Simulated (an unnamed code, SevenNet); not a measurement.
Voigt–Reuss–Hill shear modulus (GPa) of solids drawn from the class of elemental solids other than molecular ones, at two levels: the machine-learned potential SevenNet-l3i5 (trained on PBE and PBE+U data), and PBE (PAW; the unnamed code).

```json
[
 {"solid": "double-hcp La", "SevenNet-l3i5": "6.25", "PBE": "17.0", "shift (%)": "+172"},
 {"solid": "diamond", "SevenNet-l3i5": "380", "PBE": "518", "shift (%)": "+36"},
 {"solid": "hcp Hf", "SevenNet-l3i5": "25.5", "PBE": "56.2", "shift (%)": "+120"},
 {"solid": "fcc Al", "SevenNet-l3i5": "17.6", "PBE": "24.3", "shift (%)": "+38"},
 {"solid": "white tin (β-Sn)", "SevenNet-l3i5": "11.5", "PBE": "9.64", "shift (%)": "-16.2"},
 {"solid": "hcp Mg", "SevenNet-l3i5": "10.8", "PBE": "20.1", "shift (%)": "+86"},
 {"solid": "hcp Zr", "SevenNet-l3i5": "21.7", "PBE": "34.4", "shift (%)": "+59"},
 {"solid": "hcp Lu", "SevenNet-l3i5": "16.0", "PBE": "31.9", "shift (%)": "+99"},
 {"solid": "body-centred tetragonal In", "SevenNet-l3i5": "2.04", "PBE": "5.00", "shift (%)": "+145"},
 {"solid": "fcc Cu", "SevenNet-l3i5": "40.2", "PBE": "52.4", "shift (%)": "+30"}
]
```

The shifts run from -16.2 % to +172 %, with a median of +72 %.

Over all 10 rows PBE is the larger in 9. The exception, white tin, is a delicate case: under PBE its C11 (56.6 GPa) barely exceeds its C12 (55.7 GPa), so the crystal is almost unstable to one shear, and the 9.64 GPa is the mean of two far-apart bounds, 17.2 (Voigt) and 2.06 GPa (Reuss). Small changes in C11 or C12, also from k-mesh and smearing, can move it much.

The unnamed code's runs of these crystals have no spin polarisation.

Spin–orbit coupling is left out, also for the solids with elements from indium on (double-hcp La, hcp Hf, white tin (β-Sn), hcp Lu, body-centred tetragonal In); its size isn't shown.

Each level is taken at its own relaxed cell. The unnamed code's density-functional and Hartree–Fock values are scalar-relativistic unless marked +SOC, with PAW data made under PBE.
